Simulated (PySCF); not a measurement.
# Spin-Hamiltonian simulation

Molecule: SMILES CCC[N+](=O)[O-], C$_{3}$H$_{7}$NO$_{2}$.

Geometry:
```tsv
atom	x (Å)	y (Å)	z (Å)
C1	-1.336	0.579	0.495
C2	-0.383	-0.547	0.128
C3	0.776	-0.103	-0.736
N4	1.686	0.860	-0.029
O5	1.851	0.701	1.159
O6	2.215	1.708	-0.707
H7	-2.194	0.197	1.066
H8	-1.728	1.085	-0.402
H9	-0.834	1.333	1.120
H10	-0.915	-1.336	-0.429
H11	0.021	-1.019	1.037
H12	0.465	0.415	-1.652
H13	1.427	-0.945	-1.015
```

[PySCF 2.14: B3LYP/pcSseg-2 with gauge-including orbitals; B3LYP/pcJ-1 coupling constants (spin–dipole term only in couplings to heteroatoms); PBE0-D3(BJ)/def2-SVP structure; isolated molecule; one conformer; equivalent nuclei averaged; non-relativistic Hamiltonian]

Shifts are taken against calculated references (same method and geometry level): TMS for ¹H (σref 31.39).

Shifts (ppm): H7/H8/H9 0.95, H10/H11 1.97, H12/H13 4.12.
Couplings (Hz): H7–H8, H7–H9, H8–H9: -14.3; H7–H10, H7–H11, H8–H10, H8–H11, H9–H10, H9–H11: 8.2; H10–H11: -16.4; H10–H12, H10–H13, H11–H12, H11–H13: 7.4; H12–H13: -16.3.

The 7-spin Hamiltonian (Zeeman plus full scalar coupling among like nuclei) was diagonalised exactly; lines are Lorentzian, 0.7 Hz wide, and the maxima above 3 % are listed with the tallest set to 100.

(1) Give the ¹H peak list of this spin system at 100 MHz.

(2) And at 500 MHz?

(3) Among coupled protons with different shifts, which pair is furthest from first order, and how does the field change that?

Results:

(1) 
Hz from δ = 0 (height): 419.5 (43), 412.1 (93), 404.8 (50), 217.3 (4), 216.7 (4), 209.2 (13), 208.6 (16), 201.2 (31), 194.0 (25), 193.0 (33), 185.6 (23), 184.8 (12), 178.2 (5), 177.5 (5), 102.8 (58), 95.0 (100), 94.5 (89), 86.6 (41), 85.9 (24)

(2) 
Hz from δ = 0 (height): 2067.4 (34), 2060.1 (69), 2052.7 (35), 1004.8 (4), 997.3 (10), 996.6 (14), 989.2 (27), 988.5 (17), 981.0 (27), 973.6 (14), 972.9 (11), 965.4 (4), 483.2 (50), 475.0 (100), 466.8 (47)

(3) H7 and H10: Δν/J is about 12.4 at 100 MHz (close to first order) and 62.2 at 500 MHz (close to first order). J in Hz doesn't depend on the field, while Δν in Hz grows in proportion to it.

Unscaled 3J(H,H) at this level run about 10 % above measured values. Across freely rotating sp3–sp3 bonds, 3J(H,H) is taken as (2 J gauche + J anti)/3 from the one conformer, which assumes equal rotamer populations.

Wall-clock times with 13 atoms in the input: B3LYP/pcJ-1 indirect spin-spin coupling, 21 s; B3LYP/pcSseg-2 NMR shielding, 32 s. They ran on one thread of Intel Xeon 6975P-C. Each time covers all that its run computed. The hosts were shared, so the times are rough.
